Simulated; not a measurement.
# AlBH2 (triplet): the correlation ladder at distance B1–H3 = 1.460 Å, 6-31G

How much of the correlation energy of AlBH2 (triplet) does each wave-function method recover here?

The runs use an electronic-structure code, Gaussian basis; 6-31G, core rule «outside noble gas», up to 6 orbitals frozen.

The runs, in order: UHF; CCSD(T) on ROHF; CCSD(T) on UHF; BCCD(T) on ROHF; CISD; CCSDT(Q) on ROHF; CCSDT(Q) on UHF; CASSCF and MRCISD+Q, 4 electrons in 4 orbitals; CASSCF and NEVPT2, 4 electrons in 4 orbitals; CASSCF and MRCISD+Q, 8 electrons in 10 orbitals; CASSCF and NEVPT2, 8 electrons in 10 orbitals; Full CI.

16 further runs of the same task are left out: 1 for a mislabelled method, 12 that didn't finish, 3 set aside as unsound or not needed.

## 1. What is computed

The geometry derives from a PBE0/def2-TZVP stationary point (not a proven minimum). One bond is set to the value named and the two fragments are kept rigid.

4 atoms, charge 0, spin multiplicity 3.

Atoms are counted from 1 here; the program's logs count them from 0.

Bond lengths: B1–Al2 2.058 Å, B1–H4 1.195 Å. Angles: Al2–B1–H4 115.6°.

## 2. UHF

Contents of in.yaml:

```yaml
crystal:
  periodic: [false, false, false]
  atoms:
    - {symbol: B, position_ang: [0.000000, -0.006044, 1.365986]}
    - {symbol: Al, position_ang: [0.000000, -0.006044, -0.692291]}
    - {symbol: H, position_ang: [0.000000, 1.310282, 1.997559]}
    - {symbol: H, position_ang: [0.000000, -1.083656, 1.883024]}
basis:
  gaussian: {orbitals: 6-31G}
magnetization: {spin_polarized: true, initial_magnetization: 2}
hamiltonian: {xc: hf}
output: {orbitals: {seedname: orbitals}}
```

Run with:

```sh
$ dft run in.yaml --threads 1 --pin off --events-out ev --progress --plain --max-ram 2393MiB
```

After this run come: CCSD(T) on ROHF; CCSD(T) on UHF; BCCD(T) on ROHF; CISD; CCSDT(Q) on ROHF; CCSDT(Q) on UHF; CASSCF and MRCISD+Q, 4 electrons in 4 orbitals; CASSCF and NEVPT2, 4 electrons in 4 orbitals; CASSCF and MRCISD+Q, 8 electrons in 10 orbitals; CASSCF and NEVPT2, 8 electrons in 10 orbitals; Full CI.

Q: Predict the results of all the runs planned. Wanted: FCI below the RHF energy; RMP2 from FCI; UMP2 from FCI; RCCSD from FCI; RCCSD(T) from FCI; UCCSD(T) from FCI; RCCSDT(Q) from FCI; UCCSDT(Q) from FCI; NEVPT2 pair from FCI.

As calculated:

| quantity | value |
| --- | --- |
| FCI below the RHF energy | -3.0652 eV |
| RMP2 from FCI | +88.6 kJ/mol |
| UMP2 from FCI | +83.9 kJ/mol |
| RCCSD from FCI | +12.8 kJ/mol |
| RCCSD(T) from FCI | +3.5 kJ/mol |
| UCCSD(T) from FCI | +3.1 kJ/mol |
| RCCSDT(Q) from FCI | +0.1 kJ/mol |
| UCCSDT(Q) from FCI | +0.1 kJ/mol |
| NEVPT2 pair from FCI | +76.0 kJ/mol |
| MRCISD+Q pair from FCI | +4.2 kJ/mol |
| NEVPT2 valence from FCI | +21.4 kJ/mol |
| levels within 1 kcal/mol (43 meV) | RCCSD(T), UCCSD(T), BCCD(T), RCCSDT, UCCSDT, RCCSDT(Q), UCCSDT(Q), MRCISD+Q pair, MRCISD valence, MRCISD+Q valence |
| T1 diagnostic | 0.055 |
| effectively unpaired electrons | 2.06 |

What this shows: RCCSD(T) lands +3.5 kJ/mol from the yardstick (1.2 % of the correlation energy). The occupations are near whole numbers, but T1 = 0.055 shows that the orbitals relax strongly. Of the multireference levels listed MRCISD+Q valence comes nearest in total energy (+1.3 kJ/mol), which doesn't show that its space is the better one. These misses are within one basis, not against nature; the frozen cores of restricted and unrestricted runs differ, which can shift their rows.

Run times: 12 timed runs behind this (inputs of 4 atoms) took 0.27 to 69 s of wall time each (median 1.2 s), on one thread of Arm Neoverse V1. For example: BCCD(T)/6-31G, 0.96 s; CCSD(T)/6-31G (2 runs), 1.1 to 1.4 s each; CCSDT(Q)/6-31G (2 runs), 3.2 to 3.3 s each. This isn't a like-for-like benchmark. The hosts were shared with other jobs. The program was a development build.
